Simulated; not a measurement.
## hcp Re: surface energy of the (11-20) face by level of theory

No measured value is used here.

| level (code) | value (J/m²) |
|---|---|
| LDA | 3.65 |
| PBE | 3.13 |
| PBEsol | 3.53 |
| r²SCAN | 3.29 |
| HSE06 | 3.34 |

Density-functional levels without +SOC have no spin–orbit coupling. Computed faces are unreconstructed. HSE06: exact exchange on metals is sensitive to the k mesh and can open a false gap. HSE06: the run warned that the count of filled bands differs between k points. Values are at the level's own relaxed cell; HSE06 at the r²SCAN cell and on a thinner slab (16 atoms against 20), so its small difference from r²SCAN may not come from the functional. The program's density-functional and Hartree–Fock values are scalar-relativistic unless marked +SOC, with PAW data made under PBE.

The program is a first-principles code.
